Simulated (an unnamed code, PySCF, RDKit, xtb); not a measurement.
# Which structure has the formula MgSO?, part 2 of 2

Only the formula MgSO is given. Aim: find the structure of lowest free energy at 298.15 K, then its properties.

xtb, the unnamed code and PySCF; isolated molecules. The steps go on from the part before.

### 13 Frequencies after a tight-binding relaxation (GFN2-xTB)

Contents of start.xyz:

```xyz
3
c257at
Mg    -2.240350    -0.983381    -0.600266
O     -1.047964     0.510240    -0.083696
S     -2.426436     1.369201     0.174227
```

The run is started by

```console
$ xtb start.xyz --gfn 2 --ohess tight --uhf 2
```

What it wrote, shortened:

```text
* xtb version 6.7.1
[...]
          :  # basis functions                  24          :
[...]
          :  # electrons                        14          :
[...]
          :  Hamiltonian                  GFN2-xTB          :
[...]
          :  net charge                          0          :
          :  unpaired electrons                  2          :
[...]
   *** convergence criteria satisfied after 17 iterations ***
[...]
   *** GEOMETRY OPTIMIZATION CONVERGED AFTER 7 ITERATIONS ***
[...]
   *** convergence criteria satisfied after 3 iterations ***
[...]
         ::                     SUMMARY                     ::
         :::::::::::::::::::::::::::::::::::::::::::::::::::::
         :: total energy              -7.803802703580 Eh    ::
         :: gradient norm              0.000055594398 Eh/a0 ::
         :: HOMO-LUMO gap              4.127167435943 eV    ::
         ::.................................................::
         :: SCC energy                -7.813979911061 Eh    ::
         :: -> isotropic ES            0.058916605014 Eh    ::
         :: -> anisotropic ES         -0.003323890610 Eh    ::
         :: -> anisotropic XC          0.000373049251 Eh    ::
         :: -> dispersion             -0.001419705370 Eh    ::
         :: repulsion energy           0.010177207482 Eh    ::
         :: add. restraining           0.000000000000 Eh    ::
         :: total charge              -0.000000000000 e     ::
         :::::::::::::::::::::::::::::::::::::::::::::::::::::
[...]
         8        1.0007           -0.3402151              -9.2577 (HOMO)
         9                         -0.1885447              -5.1306 (LUMO)
[...]
     #   Z          covCN         q      C6AA      α(0)
     1  12 Mg       1.478     0.392   121.729    26.973
     2   8 O        1.555    -0.418    21.261     6.221
     3  16 S        1.640     0.025   139.915    19.914
[...]
molecular dipole:
                 x           y           z       tot (Debye)
 q only:       -0.874      -1.053      -0.365
   full:       -0.740      -1.438      -0.490       4.295
molecular quadrupole (traceless):
[...]
          | TOTAL ENERGY               -7.803802703549 Eh   |
          | TOTAL ENTHALPY             -7.795926129252 Eh   |
          | TOTAL FREE ENERGY          -7.827228583901 Eh   |
          | GRADIENT NORM               0.000056313473 Eh/α |
[...]
```

### 14 Electronic excitations (TD-PBE0/def2-SVPD)

Contents of input.xyz:

```xyz
3
MgOS
Mg    -2.240350    -0.983381    -0.600266
O     -1.047964     0.510240    -0.083696
S     -2.426436     1.369201     0.174227
```

Contents of calc.py:

```python
from pyscf import gto, dft, tdscf

mol = gto.M(
    atom='input.xyz',
    max_memory=1860,
    spin=2,
    verbose=3,
    basis='def2-svpd',
)

ks = dft.UKS(mol, xc='pbe0')
ks = ks.density_fit(auxbasis='def2-universal-jkfit')
ks.grids.level = 2
ks.max_cycle = 100
ks.kernel()
if not ks.converged:
    ks = ks.newton().run(ks.mo_coeff, ks.mo_occ)

etot = ks.e_tot
print('E = %.10f Eh' % etot)

td = tdscf.TDA(ks)
td.nstates = 5
td.kernel()
td.analyze()
roots = td.e * 27.211386
osc = td.oscillator_strength()
print('state   eV      nm      f')
for i, (w, f) in enumerate(zip(roots, osc), 1):
    print('%3d %9.4f %8.1f %9.5f' % (i, w, 1239.842 / w, f))
```

The run is started by

```console
$ OMP_NUM_THREADS=1 python calc.py
```

What it wrote:

```text
WARN: HOMO -0.159290913453484 >= LUMO -0.253623003922097

converged SCF energy = -672.897047877182  <S^2> = 2.0067509  2S+1 = 3.0044972
E = -672.8970478772 Eh
Excitation energies (eV)
[0.76178489 2.42125521 3.24349721 3.58006457 3.9368008 ]

** Excitation energies and oscillator strengths **
state   eV      nm      f
  1    0.7618   1627.5   0.00002
  2    2.4213    512.1   0.00716
  3    3.2435    382.3   0.19975
  4    3.5801    346.3   0.15798
  5    3.9368    314.9   0.07836
```

The roots found:

```csv
excited state,energy (eV),strength
1,0.762,0.0000
2,2.421,0.0072
3,3.244,0.1998
4,3.580,0.1580
5,3.937,0.0784
```

### 15 The cation at the same geometry (PBE0/def2-TZVPD)

Contents of input.yaml:

```yaml
basis:
  gaussian:
    orbitals: def2-TZVPD
crystal:
  periodic: [false, false, false]
  atoms:
    - symbol: Mg
      position_ang: [-2.240350, -0.983381, -0.600266]
    - symbol: O
      position_ang: [-1.047964, 0.510240, -0.083696]
    - symbol: S
      position_ang: [-2.426436, 1.369201, 0.174227]
total_charge: 1
magnetization:
  spin_polarized: true
  initial_magnetization: 1
hamiltonian:
  xc: pbe0
```

The run is started by

```console
$ dft run input.yaml --threads 1 --pin off --max-ram 2610MiB --events-out events.jsonl --progress --plain --runs-dir runs
```

What it wrote:

```text
Warning: RAYON_NUM_THREADS=1 ignored (pool sized by the plan → 1); use --threads N
[... 2 set-up lines as earlier in the session ...]
  parameter a = 0.25
  parameter kappa = 0.804
  parameter beta = 0.06672455060314922
  exchange = (1 - a)*pbe_x(kappa = kappa, mu = beta*pi^2/3) + a*exact_x
  correlation = pbe_c(beta = beta)
807 factors; their error is unknown
mean field evaluation 1: about -18291.8062 eV, gradient 7.3e1 eV
mean field evaluation 2: about -18131.8468 eV, gradient 1.4e2 eV
mean field evaluation 4: about -18310.1171 eV, gradient 1.1e1 eV
mean field evaluation 8: about -18310.7386 eV, gradient 2.4e-1 eV
mean field evaluation 16: about -18310.8192 eV, gradient 3.1e-2 eV
mean field evaluation 32: about -18310.8193 eV, gradient 2.6e-5 eV
mean field -18310.81925369 eV, -672.9101960541 hartree, gradient 1.0e-5 eV, S^2 0.835336; 3 other end points of the search recorded, 0 dependent functions left out
reference -18310.81930331 eV, -672.9101978776 hartree; 18, 17 occupied and 103, 104 virtual orbitals, 807 factors
Total energy: -18310.81930331 eV, -672.9101978776 hartree
```

Wall time 6.6 s (1 thread of Intel Xeon 6975P-C (Granite Rapids), shared host).

Difference from the parent: 7.65 eV. Only this spin of the product was run; a higher spin can lie lower.

### 16 The anion at the same geometry (PBE0/def2-TZVPD)

Changes to input.yaml since step 15:

```diff
@@ -1,4 +1 @@
-basis:
-  gaussian:
-    orbitals: def2-TZVPD
 crystal:
@@ -12,3 +9,6 @@
       position_ang: [-2.426436, 1.369201, 0.174227]
-total_charge: 1
+basis:
+  gaussian:
+    orbitals: def2-TZVPD
+total_charge: -1
 magnetization:
@@ -17,2 +17,4 @@
 hamiltonian:
-  xc: pbe0
+  xc: {name: PBE0}
+scf:
+  lower_state_search: "off"
```

The run is started by

```console
$ dft run input.yaml --threads 1 --pin off --max-ram 2610MiB --events-out events.jsonl --progress --plain --runs-dir runs
```

What it wrote, shortened:

```text
Warning: RAYON_NUM_THREADS=1 ignored (pool sized by the plan → 1); use --threads N
[... 2 set-up lines as earlier in the session ...]
[...]
807 factors; their error is unknown
[...]
mean field -18319.81313230 eV, -673.2407149965 hartree, gradient 1.6e-6 eV, S^2 0.771806; 0 other end points of the search recorded, 0 dependent functions left out
reference -18319.81315917 eV, -673.2407159840 hartree; 19, 18 occupied and 102, 103 virtual orbitals, 807 factors
Total energy: -18319.81315917 eV, -673.2407159840 hartree
Checks for a lower state left out: stability, starts, cluster_reference, orbital_swaps, neighbouring_geometries, increment
```

It took 6.3 s on 1 thread of Intel Xeon 6975P-C (Granite Rapids), shared host.

Parent less the species with the added electron: 1.34 eV.

### 17 The singlet at the same geometry (PBE0/def2-TZVPD)

Contents of input.yaml:

```yaml
crystal:
  periodic: [false, false, false]
  atoms:
    - {symbol: Mg, position_ang: [-2.240350, -0.983381, -0.600266]}
    - {symbol: O, position_ang: [-1.047964, 0.510240, -0.083696]}
    - {symbol: S, position_ang: [-2.426436, 1.369201, 0.174227]}
basis:
  gaussian: {orbitals: def2-TZVPD}
hamiltonian: {xc: pbe0}
```

The run is started by

```console
$ dft run input.yaml --threads 1 --pin off --max-ram 2610MiB --events-out events.jsonl --progress --plain --runs-dir runs
```

What it wrote, shortened:

```text
Warning: RAYON_NUM_THREADS=1 ignored (pool sized by the plan → 1); use --threads N
[... 7 set-up lines as earlier in the session ...]
807 factors; their error is unknown
mean field evaluation 1: about -18308.5812 eV, gradient 6.1e1 eV
mean field evaluation 2: about -18152.8520 eV, gradient 2.0e2 eV
mean field evaluation 4: about -18306.8512 eV, gradient 4.9e1 eV
mean field evaluation 8: about -18317.0494 eV, gradient 4.3e0 eV
mean field evaluation 16: about -18317.2103 eV, gradient 1.8e0 eV
mean field evaluation 32: about -18308.5812 eV, gradient 6.1e1 eV
mean field evaluation 64: about -18316.9788 eV, gradient 5.4e0 eV
mean field -18317.46222678 eV, -673.1543208122 hartree, gradient 6.0e-5 eV, S^2 0.000000; 6 other end points of the search recorded, 0 dependent functions left out
reference -18317.46226249 eV, -673.1543221245 hartree; 18, 18 occupied and 103, 103 virtual orbitals, 807 factors
Total energy: -18317.46226249 eV, -673.1543221245 hartree
```

It took 9.9 s on 1 thread of Intel Xeon 6975P-C (Granite Rapids), shared host.

It lies 1.01 eV above the triplet.

### 18 Stability of the SCF solution (PBE0/def2-SVP)

Contents of job.py:

```python
# [O]1[Mg][S]1
from pyscf import gto, dft

mol = gto.M(
    atom='Mg -2.240350 -0.983381 -0.600266; O -1.047964 0.510240 -0.083696; S -2.426436 1.369201 0.174227',
    verbose=3,
    basis='def2-svp',
    max_memory=1860,
    spin=2,
)

mf = dft.UKS(mol, xc='pbe0')
mf = mf.density_fit(auxbasis='def2-universal-jkfit')
mf.max_cycle = 100
mf.grids.level = 3
mf.kernel()
if not mf.converged:
    mf = mf.newton().run(mf.mo_coeff, mf.mo_occ)

etot = mf.e_tot
print(f'total energy: {etot:.8f} hartree')
mo_i, mo_e, stable_i, stable_e = mf.stability(internal=True, external=True, return_status=True)
print('stable: internal', stable_i, 'external', stable_e)
```

The run is started by

```console
$ OMP_NUM_THREADS=1 python job.py
```

What it wrote:

```text
WARN: HOMO -0.15810052032655 >= LUMO -0.252341491666357

converged SCF energy = -672.881897592632  <S^2> = 2.0060065  2S+1 = 3.0040017
total energy: -672.88189759 hartree
<class 'pyscf.df.df_jk.DFUKS'> wavefunction is stable in the internal stability analysis
<class 'pyscf.df.df_jk.DFUKS'> wavefunction is stable in the real -> complex stability analysis
<class 'pyscf.df.df_jk.DFUKS'> wavefunction has an UHF/UKS -> GHF/GKS instability
stable: internal True external False
```

The stability test raises a flag; for an open shell a flag towards a general spinor solution can be the free rotation of the spin.

### 19 Outcome

This closing draws on all 2 parts.

| quantity | value |
| --- | --- |
| lowest structure found | [O]1[Mg][S]1, triplet, Cs |
| next finalist | [O]1[Mg][S]1, singlet, 19.0 kcal/mol higher in G |
| share at equilibrium, among the finalists | 100.0 % |
| funnel | 3 starts, 2 minima at GFN2-xTB, 4 screening runs, 3 relaxed, 2 ranked |
| harmonic wavenumbers, lowest and highest (B3LYP-D3(BJ)/6-311G**) | 243 and 813 cm⁻¹ |
| rotational constants, same geometry | 0.792, 0.1975, 0.158 cm⁻¹ |
| dipole moment (PBE0/def2-TZVPD) | 2.58 D |
| HOMO energy (highest over α and β) (PBE0/def2-TZVPD) | -5.63 eV |
| LUMO energy (lowest over α and β) (PBE0/def2-TZVPD) | -3.17 eV |
| lowest excitation (TD-PBE0/def2-SVPD) | 0.76 eV (f = 0.000) |
| strongest of the states computed, same level | 3.24 eV (f = 0.200) |
| vertical ionisation energy (to the doublet cation) | 7.65 eV |
| vertical electron affinity | 1.34 eV |
| vertical singlet less triplet | +1.01 eV |

In words: The lowest structure found is `[O]1[Mg][S]1`. The margin of 19.0 kcal/mol over the next finalist is beyond the usual error of the last level; it says nothing of structures that weren't ranked. r2SCAN-D4/def2-SVP, B3LYP-D3(BJ)/6-311G**, HF/def2-TZVPP and MP2/def2-TZVPP already put its bonding pattern lowest among the structures in one piece. A large T1 diagnostic among the finalists warns that one reference determinant may not suffice. It concerns: the finalist [O]1[Mg][S]1 (singlet). The closed-shell singlet of the same pattern is poorly described by one determinant, so the gap to it is too large. The stability test raises a flag; for an open shell a flag towards a general spinor solution can be the free rotation of the spin. The search is not exhaustive (a finite list of starts, one conformer a finalist), so a lower isomer can't be ruled out. Bonds to the alkali or alkaline-earth atom are largely ionic, and its place along soft bends is ill-defined.
